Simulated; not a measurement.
Input file:

```yaml
crystal:
  periodic: [false, false, false]
  atoms:
    - {symbol: N, position_ang: [0.000000, -0.653684, 1.908908]}
    - {symbol: Si, position_ang: [0.000000, 0.424943, 0.615445]}
    - {symbol: P, position_ang: [0.000000, -0.150432, -1.453120]}
    - {symbol: H, position_ang: [0.000000, 1.865832, 0.978241]}
basis:
  gaussian: {orbitals: 6-31G}
magnetization: {spin_polarized: false, initial_magnetization: 3}
hamiltonian: {pseudopotentials: {relativity: none}}
correlation: {method: sc_nevpt2, electrons: outside_noble_gas, active_space: {window: {electrons: 9, orbitals: 6}}}
```

```sh
$ dft run in.yaml --threads 1 --pin off --events-out ev --progress --plain --max-ram 2393MiB
```

Roughly how long does this take on 1 thread of Intel Xeon, shared host, and how much host memory?

15 s wall and 0.18 GiB.

```
444 factors; integrals over basis functions are off by at most 2.0e-4 eV
mean field evaluation 1: about -18617.0056 eV, gradient 3.9e1 eV
mean field evaluation 2: about -18617.0870 eV, gradient 3.9e1 eV
mean field evaluation 4: about -18622.0354 eV, gradient 2.1e1 eV
mean field evaluation 8: about -18624.8096 eV, gradient 6.5e-1 eV
mean field evaluation 16: about -18624.8264 eV, gradient 2.4e-6 eV
mean field evaluation 32: about -18624.8264 eV, gradient 1.1e-6 eV
mean field evaluation 64: about -18623.2695 eV, gradient 1.8e-2 eV
mean field evaluation 96: about -18620.6875 eV, gradient 5.2e0 eV
mean field evaluation 128: about -18623.7417 eV, gradient 9.7e-1 eV
mean field evaluation 160: about -18624.9637 eV, gradient 4.8e-1 eV
mean field evaluation 192: about -18624.7964 eV, gradient 8.4e-1 eV
mean field evaluation 224: about -18620.7696 eV, gradient 5.9e0 eV
mean field evaluation 256: about -18623.1861 eV, gradient 2.2e-6 eV
mean field -18624.97027431 eV, -684.4550331225 hartree, gradient 3.4e-6 eV, S^2 3.750000; 15 other end points of the search recorded, 0 dependent functions left out
reference -18624.97027431 eV, -684.4550331225 hartree; 20, 17 occupied and 17, 20 virtual orbitals, 444 factors
state -18624.99663263 eV, -684.4560017730 hartree
state -18624.99663263 eV, -684.4560017730 hartree; corrected -18628.99701103 eV, -684.6030129677 hartree
state -18624.85510020 eV, -684.4508005523 hartree
state -18624.85510020 eV, -684.4508005523 hartree; corrected -18629.36961844 eV, -684.6167060374 hartree
state -18624.85510020 eV, -684.4508005523 hartree; corrected -18629.36961844 eV, -684.6167060374 hartree
the orbitals are reached from a further start. From the first start the search ends at -18624.99663230 eV, -684.4560017608 hartree
WARN: the results are in doubt because another end's mean lies 0.142 eV lower, and its corrected mean 0.373 eV higher
Total energy: -18629.36961844 eV, -684.6167060374 hartree
In doubt: another end's mean lies 0.142 eV lower, and its corrected mean 0.373 eV higher
```

Natural occupations: 1.9992 1.9962 1.9959 1.0041 1.0038 1.0008.
